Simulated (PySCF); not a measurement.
Input for PySCF: R-BP86/6-31G* on NaCl, a point of a bond scan (R = 3.190 Å).

```python
from pyscf import gto, scf, dft, mp
from pyscf.data.elements import chemcore

mol = gto.M(
    atom='''
    Na   -0.00000000   -0.00000000   -1.43463971
    Cl    0.00000000    0.00000000    1.75532389
    ''',
    basis='6-31g*',
    cart=True,
    charge=0, spin=0, verbose=3, max_memory=1800)
mf = dft.RKS(mol, xc='b88,p86')
mf.conv_tol = 1e-8
mf.max_cycle = 100
mf.kernel()
if not mf.converged:
    mf = mf.newton().run(mf.mo_coeff, mf.mo_occ)
```

### Question
Give the final energy of this run.

### Answer
-622.5465 hartree.
